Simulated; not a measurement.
# HMgO: ladder of basis sets

All numbers are computed with an electronic-structure code, driven from Python. The levels of theory stand in the script.

### 1 The structure

Bond lengths: O1–Mg2 1.968 Å, O1–H3 1.078 Å. Angles: Mg2–O1–H3 105.1°.

The script holds or builds the structure itself.

### 2 Script

The input, basis_hmgo.py:

```python
'''How the energy of HMgO converges with the basis.'''

from dataclasses import dataclass
import warnings

import dft as az
from ase import Atoms


@dataclass
class RunConfig:
    level: str = 'mp2'


settings = RunConfig()


def main() -> None:
    warnings.simplefilter('ignore', az.DeckWarning)

    atoms = Atoms(['O', 'Mg', 'H'], positions=[
        [-0.3255, -0.5461, -0.2458],
        [1.2459, 0.1647, 0.7026],
        [-0.9313, 0.3165, -0.47],
    ])
    system = az.Crystal.molecule_from_ase(atoms)

    calculation = system.calculation().correlation(settings.level).spin('collinear', total=1)

    energies = {}
    for basis in ['aug-cc-pVDZ', 'aug-cc-pVTZ']:
        summary = calculation.basis(gaussian=basis).run().report
        size = summary['n_frozen'] + summary['n_occupied'][0] + summary['n_virtual'][0]
        energies[basis] = (summary['reference_energy_ev'] / 27.211386246, summary['free_energy_ev'] / 27.211386246)
        print(f'{basis:14s} {size:4d} orbitals  reference {energies[basis][0]:14.6f} Ha  total {energies[basis][1]:14.6f} Ha')

    # correlation energy at the basis limit from E(X) = E + A / X^3
    small, large = (energies[b][1] - energies[b][0] for b in ('aug-cc-pVDZ', 'aug-cc-pVTZ'))
    limit = (3 ** 3 * large - 2 ** 3 * small) / (3 ** 3 - 2 ** 3)
    print(f'correlation energy: {small:.6f} and {large:.6f} Ha, extrapolated {limit:.6f} Ha')
    print(f'share caught by the larger set: {100 * large / limit:.1f} %')


if __name__ == '__main__':
    main()
```

### 3 The calls as engine input

The engine receives this input (first run):

```yaml
crystal:
  periodic: [false, false, false]
  atoms:
    - { symbol: O, position_ang: [-0.3255, -0.5461, -0.2458] }
    - { symbol: Mg, position_ang: [1.2459, 0.1647, 0.7026] }
    - { symbol: H, position_ang: [-0.9313, 0.3165, -0.47] }
basis:
  gaussian:
    orbitals: aug-cc-pVDZ
magnetization:
  spin_polarized: true
  initial_magnetization: 1.0
correlation:
  method: mp2
```

### 4 Launch

Launch:

```
> python basis_hmgo.py
```

Q: Estimate wall time and peak memory on 1 thread of Arm Neoverse V1, shared host.

About 6.8 s, with a peak of 0.25 GiB.
